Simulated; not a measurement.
Compare A (`C1CCSC1`) with its isomer B (`C=C(C)SC`).

Calculated with an electronic-structure code (gas phase, PBE0-D4/def2-TZVP geometries, no zero-point term in ΔE). CCSD(T)/CBS is the MP2 limit (def2-TZVPP, def2-QZVPP) plus CCSD(T) − MP2 in def2-TZVPP, frozen cores. DFT in def2-TZVPP. B3LYP here is the variant with VWN-RPA as its local correlation; programs differ in this. Each species was taken in one conformer, which may not be the lowest.

Which isomer does CCSD(T)/CBS put lower? Give the gap. (An estimate is asked.)

The calculation gave: A, by 72.4 kJ/mol.

Give E(B) − E(A) in kJ/mol with ωB97M-V, BLYP-D4, PBE0-D4, PBE-D4, B3LYP, HF/def2-TZVPP, B2PLYP. (An estimate is asked.)

Computed: ωB97M-V 74.2, BLYP-D4 43.9, PBE0-D4 81.2, PBE-D4 67.3, B3LYP 54.1, HF/def2-TZVPP 64.1, B2PLYP 63.0. None reverses the order clearly.

Does the order hold for the free energy at 298.15 K (harmonic terms from PBE0-D4)? (An estimate is asked.)

The program gave: Yes: G(B) − G(A) = +52.8 kJ/mol, for one conformer each.

Largest T1 diagnostic: 0.011.

From PBE to PBE0 (25 % exact exchange), in def2-TZVPP and without D4, E(B) − E(A) moves by +14.4 kJ/mol. Leaving LDA and LC-ωPBE aside and taking each functional with its dispersion term where it has one, the values, not all of them listed here, spread over 45.5 kJ/mol, from BLYP-D4 to PBE-QIDH. LDA lies +22.5 kJ/mol from PBE without D4.

Wall-clock times of runs on species here (13 atoms): BLYP-D4/def2-TZVPP single point (2 runs), 2 to 2.3 s each; PBE0-D4/def2-TZVPP single point (2 runs), 2.7 to 3.5 s each; PBE0-D4/def2-TZVP relaxation (2 runs), 22 s each; CCSD(T)/def2-TZVPP single point (2 runs), 2.8 to 3.8 min each. They ran on 4 threads of Arm Neoverse V2. The hosts were shared, so the times are rough. The program was a development build.
